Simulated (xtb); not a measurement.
xtb input:

```bash
xtb mol.xyz --gfn 2 --sp --chrg 1 --uhf 0
```
mol.xyz:
```
1

In     0.00000000     0.00000000     0.00000000
```

Question: What final total energy does it print?

Answer: -0.83140 Eh (GFN2-xTB).
